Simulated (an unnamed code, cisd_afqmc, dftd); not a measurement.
Barrier from CH2O (SMILES C=O) + H (doublet) to the saddle point below; geometries are wB97X-D3(BJ)/def2-SVP stationary points, and the saddle point found need not be the lowest.
```
C
O 1 1.2142
H 1 1.1178 2 122.08
H 1 1.1178 3 115.21 2 171.10
H 1 1.8530 3 86.63 4 84.67
```
Charge 0, spin multiplicity 2.

Property: barrier height (electronic, no zero-point energy), in kcal/mol. Radicals and triplets start from unrestricted determinants; spin-orbit coupling is neglected. Cores are frozen in correlated methods. Rows without X2C or -DK are non-relativistic. AFQMC/CISD: phaseless, guided by CISD from CCSD amplitudes; bars are statistical, one sigma. Outlying blocks are dropped, and bars are widened where a walk drifts. Over all cases where full CI ran beside it in this data, AFQMC minus full CI had a median of +0.1 mEh and passed +0.4 mEh in a tenth of the cases. CBS(X,Y): correlation extrapolated as X^-3, Hartree-Fock from the larger set (Q,5: extrapolated as (X+1)exp(-9√X)). A bracket is a step between two methods taken in the basis named. Functionals run without relativity, which enters their misses. '+ core + X2C': CCSD(T) terms for core correlation (cc-pwCVTZ) and scalar relativity (cc-pVTZ-DK). For partners of very few electrons the exact lower level stands in for a higher one. The UHF reference of CH3O (saddle point or complex, doublet) is spin-contaminated (<S^2> up to 0.17 over the pure value in the sets run).

| level | program | barrier height (kcal/mol) | difference against the last row |
|---|---|---|---|
| HF/cc-pVQZ | unnamed code | 6.3 | 2.8 |
| HF/cc-pV5Z | unnamed code | 6.3 | 2.8 |
| PBE/def2-TZVPD | unnamed code | 0.5 | -3.0 |
| B3LYP/def2-TZVPD | unnamed code | 1.3 | -2.2 |
| PBE0-D3(BJ)/def2-TZVPD | unnamed code + dftd3 | 1.3 | -2.2 |
| PBE0-D4/def2-TZVPD | unnamed code + dftd4 | 1.4 | -2.1 |
| r2SCANh/def2-TZVPD | unnamed code | -1.3 | -4.8 |
| CAM-B3LYP/def2-TZVPD | unnamed code | 1.6 | -1.9 |
| CCSD/cc-pVDZ | unnamed code | 6.1 | 2.6 |
| CCSD/cc-pVTZ | unnamed code | 4.5 | 1.0 |
| CCSD(T)/cc-pVDZ | unnamed code | 6.2 | 2.7 |
| AFQMC/CISD/cc-pVDZ | cisd_afqmc | 5.6 ± 0.2 | 2.1 |
| AFQMC/CISD/cc-pVTZ | cisd_afqmc | 4.2 ± 0.3 | 0.7 |
| CCSD(T)/CBS(cc-pVQZ,cc-pV5Z) + [AFQMC/CISD - CCSD(T)]/cc-pVDZ + core + X2C | unnamed code + cisd_afqmc | 3.2 ± 0.2 | -0.3 |
| CCSD(T)/CBS(cc-pVQZ,cc-pV5Z) + [AFQMC/CISD - CCSD(T)]/cc-pVTZ + core + X2C | unnamed code + cisd_afqmc | 3.5 ± 0.3 | 0.0 |

The bar of the level measured against applies to each difference.

The unnamed code is a quantum-chemistry and plane-wave program.
